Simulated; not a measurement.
Species: dialuminium oxide, Al2O, net charge 0, singlet state. SMILES: [Al][O][Al]
Structure (B3LYP-D3(BJ)/def2-TZVP minimum search):
```xyz
3

Al     0.0000     0.0000    -1.7104
O      0.0000     0.0000     0.0000
Al     0.0000     0.0000     1.7104
```

Wanted: enthalpy of formation at 298 K, in kcal/mol. Set-up: open shells spin-unrestricted; no spin-orbit coupling; non-relativistic; 6-31G* and kin with 6d, 5d where marked; no dispersion term unless named; valence correlation only. CBS marks a two-point X^-3 extrapolation of the correlation energy; Hartree-Fock from the larger set. Ab initio and DFT rows: single points at B3LYP-D3(BJ) geometries, with unscaled harmonic terms from B3LYP/6-31G* at its own minima, enthalpies of formation by atomisation with measured atoms.

```
species      coefficient  E at MP2/6-31G*, Eh  E at PBE/def2-TZVPD, Eh  H(298 K) - E, kcal/mol
-----------  -----------  ----------------------------  --------------------------------  ----------------------
[Al][O][Al]           +1                    -559.03944                        -559.86895                    5.56
Al atom               -2                    -241.88625                        -242.22767                       -
O atom                -1                     -74.88004                         -75.01069                       -
```

The atoms take no thermal term, since their enthalpies of formation at 0 K are used: the result is the sum of coefficient times E, plus the molecule's thermal term, plus number times (enthalpy of formation minus H(298) - H(0)) over the atoms. Measured values of the atoms (G2/97 table in ASE), kcal/mol:

```tsv
atom	number	enthalpy of formation of the gas at 0 K	H(298) - H(0) of the element's standard state
Al	2	78.23	1.08
O	1	58.99	1.04
```

Coupled cluster is a level with limits of its own, used here on species with T1 under 0.025 (0.045 for open shells) and stable references: CCSD(T)/CBS(aug-cc-pV(T+d)Z,aug-cc-pV(Q+d)Z). Value to compare with, CCSD(T)/CBS(aug-cc-pV(T+d)Z,aug-cc-pV(Q+d)Z): -37.7 kcal/mol. 1 Eh = 627.5095 kcal/mol.

Q: Compute it at each level from the table, and compare with CCSD(T)/CBS(aug-cc-pV(T+d)Z,aug-cc-pV(Q+d)Z).

A: 
- MP2/6-31G*: the sum of coefficient times E is -0.38690 Eh, or -242.78 kcal/mol; the thermal terms add 5.56; the atoms' measured terms add 212.25. Result: -25.0 kcal/mol. Its difference against CCSD(T)/CBS(aug-cc-pV(T+d)Z,aug-cc-pV(Q+d)Z) is 12.7 kcal/mol.
- PBE/def2-TZVPD: the sum of coefficient times E is -0.40292 Eh, or -252.84 kcal/mol; the thermal terms add 5.56; the atoms' measured terms add 212.25. Result: -35.0 kcal/mol. Its difference against CCSD(T)/CBS(aug-cc-pV(T+d)Z,aug-cc-pV(Q+d)Z) is 2.7 kcal/mol.
